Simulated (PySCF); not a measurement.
A species of formula C5H10O has this rotational fingerprint, computed with CAM-B3LYP/def2-SVPD in PySCF (dipole) on a GFN2-xTB geometry, gas phase:

| Item | Value |
| --- | --- |
| Rotational constants | A = 4744, B = 4515, C = 2631 MHz |
| Dipole components | \|μa\| = 1.44 D, \|μb\| = 0.00 D, \|μc\| = 0.67 D |
| Inertial defect | -26.39 u·Å² |
| κ | 0.78 |

Question: Which candidate fits, each taken in the one conformer that was computed?
A. `[CH2:1]=[CH:2][O:3][CH:4]([CH3:5])[CH3:6]` with C1–C2–O3–C4 0°, C2–O3–C4–C5 -158°
B. `[CH2:1]=[CH:2][C@H:3]([CH3:4])[O:5][CH3:6]` with C1–C2–C3–C4 -114°, C2–C3–O5–C6 -68°
C. `[CH2:1]1[CH2:2][CH2:3][O:4][CH2:5][CH2:6]1` with C6–C1–C2–C3 54°, C1–C2–C3–O4 -57°, C2–C3–O4–C5 60°, C3–O4–C5–C6 -60° (tetrahydropyran)
D. `[CH3:1][C:2](=[O:3])[CH:4]([CH3:5])[CH3:6]` with C1–C2–C4–C5 149°

Answer: C. It is C1CCOCC1, an asymmetric top, point group Cs. The candidates at the same level (rigid rotor, commonest isotopes):

```json
{"SMILES": "C=COC(C)C", "A (MHz)": "6378", "B (MHz)": "2418", "C (MHz)": "2023", "μa (D)": "0.64", "μb (D)": "0.67", "μc (D)": "0.57", "Δ (u·Å²)": "-38.45", "point group": "C1", "rotor": "asymmetric top"}
{"SMILES": "C=C[C@H](C)OC", "A (MHz)": "4202", "B (MHz)": "3095", "C (MHz)": "1969", "μa (D)": "0.76", "μb (D)": "0.70", "μc (D)": "0.62", "Δ (u·Å²)": "-26.91", "point group": "C1", "rotor": "asymmetric top"}
{"SMILES": "C1CCOCC1", "A (MHz)": "4744", "B (MHz)": "4515", "C (MHz)": "2631", "μa (D)": "1.44", "μb (D)": "0.00", "μc (D)": "0.67", "Δ (u·Å²)": "-26.39", "point group": "Cs", "rotor": "asymmetric top"}
{"SMILES": "CC(=O)C(C)C", "A (MHz)": "4785", "B (MHz)": "2828", "C (MHz)": "2307", "μa (D)": "0.61", "μb (D)": "2.40", "μc (D)": "1.70", "Δ (u·Å²)": "-65.28", "point group": "C1", "rotor": "asymmetric top"}
```

`C=C[C@H](C)OC` has B 31 % too low; `C=COC(C)C` has B 46 % too low; `CC(=O)C(C)C` has B 37 % too low. In the right answer the mirror of this Cs structure is the ac plane, so μb vanishes by symmetry. No structure here is proved a minimum.

Timing: 4 timed runs behind this (TDDFT CAM-B3LYP/def2-SVPD; inputs of 16 atoms) took 26 to 41 s of wall time each, on one thread (processor not recorded).
